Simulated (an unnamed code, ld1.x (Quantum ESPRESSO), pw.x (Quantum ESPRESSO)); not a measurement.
**From atom to crystal: PAW potential for O (Z = 8)**

* Element: O (Z = 8)
* Generator: ld1.x (Quantum ESPRESSO) 7.5
* Type: PAW
* Functional: PBE
* Relativity: scalar-relativistic
* Frozen core: [He]
* Valence charge: 6
* Reference configuration: 2s2 2p4
* Partial waves: 2s (bound): rcut 0.80, rcutus 1.00 bohr; 2s channel at -1.45 Ry: rcut 0.80, rcutus 1.00 bohr; 2p (bound): rcut 2.00, rcutus 2.16 bohr; 2p channel at -0.25 Ry: rcut 2.00, rcutus 2.16 bohr
* Local potential: all-electron potential smoothed inside 1.10 bohr (lloc = -1)
* Core correction: Bessel-smoothed model core, default radius (core density twice the valence density)
* Augmentation charge: PSQ, inside the norm-conserving radii

Crystal test: sc O in pw.x 7.5, no spin, 16³ k-points, Fermi–Dirac smearing 0.01 Ry, cutoffs 50/460 Ry. The lattice is a test structure that the element need not adopt, and mesh and smearing are coarse. Spin polarisation is left out.

pw.x input:

```
&control
  calculation='scf', prefix='x', pseudo_dir='./', outdir='./tmp', tstress=.true., disk_io='low'
/
&system
  ibrav=0, nat=1, ntyp=1, ecutwfc=50, ecutrho=460, nbnd=10,
  occupations='smearing', smearing='fd', degauss=0.01
/
&electrons
  conv_thr=1e-09, mixing_beta=0.4, electron_maxstep=70
/
ATOMIC_SPECIES
O 1.0 O.UPF
CELL_PARAMETERS angstrom
  1.99565724 0.00000000 0.00000000
  0.00000000 1.99565724 0.00000000
  0.00000000 0.00000000 1.99565724
ATOMIC_POSITIONS crystal
O 0.0000 0.0000 0.0000
K_POINTS automatic
16 16 16 0 0 0
```

```bash
pw.x < O.scf.in > O.scf.out
```

**Question.** How does the run end?

**Answer.** Failed: no self-consistency to 1e-9 Ry within 70 iterations. The largest radius (2.16 bohr) exceeds half the bond length (1.89 bohr), so the spheres overlap, which is one possible source of error among others. The log shows:

```
     lattice parameter (alat)  =       3.7712  a.u.
     unit-cell volume          =      53.6358 (a.u.)^3
     number of electrons       =         6.00
     number of Kohn-Sham states=           10
     kinetic-energy cutoff     =      50.0000  Ry
     charge density cutoff     =     460.0000  Ry
     scf convergence threshold =      1.0E-09
     Exchange-correlation= SLA  PW   PBX  PBC
     number of k points=   165  Fermi-Dirac smearing, width (Ry)=  0.0100
     iteration #  1     ecut=    50.00 Ry     beta= 0.40
     total energy              =     -41.48330799 Ry
     estimated scf accuracy    <       0.28591804 Ry
     iteration #  2     ecut=    50.00 Ry     beta= 0.40
     total energy              =     -41.50120658 Ry
     estimated scf accuracy    <       0.01493770 Ry
     iteration #  3     ecut=    50.00 Ry     beta= 0.40
     total energy              =     -41.50993152 Ry
     estimated scf accuracy    <       0.02210955 Ry
     iteration #  4     ecut=    50.00 Ry     beta= 0.40
     total energy              =     -41.48956552 Ry
     estimated scf accuracy    <       0.02774014 Ry
     [... 62 iterations left out ...]
     iteration # 67     ecut=    50.00 Ry     beta= 0.40
     negative rho (up, down):  1.383E-01 0.000E+00
     total energy              =     -41.55045933 Ry
     estimated scf accuracy    <       0.75662399 Ry
     iteration # 68     ecut=    50.00 Ry     beta= 0.40
     negative rho (up, down):  1.383E-01 0.000E+00
     total energy              =     -41.56676568 Ry
     estimated scf accuracy    <       0.00045249 Ry
     iteration # 69     ecut=    50.00 Ry     beta= 0.40
     negative rho (up, down):  1.358E-01 0.000E+00
     total energy              =     -41.56671703 Ry
     estimated scf accuracy    <       0.00199735 Ry
     iteration # 70     ecut=    50.00 Ry     beta= 0.40
     negative rho (up, down):  1.391E-01 0.000E+00
     total energy              =     -41.56658224 Ry
     estimated scf accuracy    <       0.00082576 Ry
     convergence NOT achieved after  70 iterations: stopping
```
